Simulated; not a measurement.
Born–Oppenheimer molecular dynamics of CH7FSi (10 atoms, charge 0, multiplicity 1). It starts at the highest image of a converged band. Of that band: Neighbouring images differ by up to 1.9 eV, so the band resolves the path poorly. A vibrational analysis at the climbing image gives one clearly imaginary mode, 1121i cm⁻¹: a first-order saddle point.

Computed with an electronic-structure code, RKS B3LYP/6-31G*.

* ensemble: NVE (velocity Verlet)
* time step: 0.5 fs
* steps asked: 200
* starting velocities drawn for: 100 K
* seed: 11521

First frame:

```xyz
10
Properties=species:S:1:pos:R:3
Si -0.247 0.105 0.035
C -0.036 -0.001 2.178
H -0.698 -0.033 3.061
H 0.566 -0.911 2.220
H 0.597 0.879 2.307
H 1.256 0.084 0.031
H -0.533 1.413 -0.600
H -0.570 -1.129 -0.719
F -2.070 0.099 0.729
H -1.253 0.047 1.581
```

Problem. What does the run give?

Solution. All steps were run.

```yaml
steps_done: 200
time_covered: 100 fs
mean_temperature_over_the_second_half: 1367 K
spread_of_the_potential_energy_over_the_second_half: 4.5 meV per atom
mean_potential_energy_of_the_second_half_above_the_start: -131.0 meV per atom
```

The conserved energy stayed within 0.053 meV per atom of its start (net change 0.011 meV per atom), so the integration is sound. The kinetic energy rose, since the run started high on the potential surface and went downhill. It ends in pieces (CH6Si + FH), so much of that is their flight and rotation, not heat. A run of 0.1 ps of so small a system gives no equilibrium averages. The orbitals stay closed-shell, which can raise the energy where a bond breaks towards radicals; this wasn't checked here.

Problem. What happens to the structure?

Solution. Between its relaxed ends the band would form Si1–F9, C2–H10 and break Si1–C2, F9–H10. These pairs go: Si1–F9 1.95 → 4.86 Å, C2–H10 1.36 → 5.22 Å, Si1–C2 2.16 → 1.80 Å, F9–H10 1.18 → 0.95 Å. In the last frame they stand as before the step (other bonds may differ from the relaxed reactants and products). It ends as CH6Si + FH. Pairs count as bonded within 1.25 times the sum of covalent radii (0.12 Å more for H–H). This is one draw of velocities; another would differ in detail.

Problem. How do temperature and energy run in time?

Solution. 
```csv
time (fs),T (K),potential energy less start (eV),conserved less start (meV/atom)
0.0,100,0.000,0.00
8.0,42,0.060,0.04
16.0,121,-0.022,0.01
24.0,407,-0.317,0.04
32.0,871,-0.797,-0.01
40.0,1144,-1.079,0.02
48.0,1263,-1.203,0.00
56.0,1407,-1.351,0.02
64.0,1417,-1.362,0.01
72.0,1323,-1.264,0.05
80.0,1369,-1.312,0.03
88.0,1399,-1.343,0.03
96.0,1309,-1.250,0.02
```

Run time: 6.9 min on 1 thread of Arm Neoverse V2 (shared host), peak memory 0.11 GiB.
